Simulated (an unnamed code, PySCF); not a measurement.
Molecule: sulfur dioxide, SO2, net charge 0, singlet state. SMILES: O=[S+][O-]
Geometry from a B3LYP-D3(BJ)/def2-TZVP (unnamed code) optimisation:
```xyz
3

S      0.0030    -0.0061     0.3657
O      0.0167     1.2445    -0.3451
O     -0.0228    -1.2322    -0.3863
```
Charge 0, spin multiplicity 1.

Wanted: atomisation energy (electronic, to ground-state atoms), in kcal/mol. Correlated levels leave the core frozen unless marked. Open shells are spin-unrestricted. Spin-orbit coupling is left out. Non-relativistic. The coupled-cluster limit lacks core correlation, which all-electron functionals hold. Basis-set limits of correlation are two-point, X^-3; Hartree-Fock from the larger set.

```json
[
 {"level": "M06-L-D4/def2-TZVPD", "program": "PySCF + dftd4", "atomisation energy (kcal/mol)": "257.3"},
 {"level": "r2SCAN-D3(BJ)/def2-TZVPD", "program": "unnamed code + dftd3", "atomisation energy (kcal/mol)": "260.9"}
]
```

Q: Estimate the value at CCSD(T)/CBS(aug-cc-pV(T+d)Z,aug-cc-pV(Q+d)Z) as computed with the unnamed code.

A: 258.1 kcal/mol
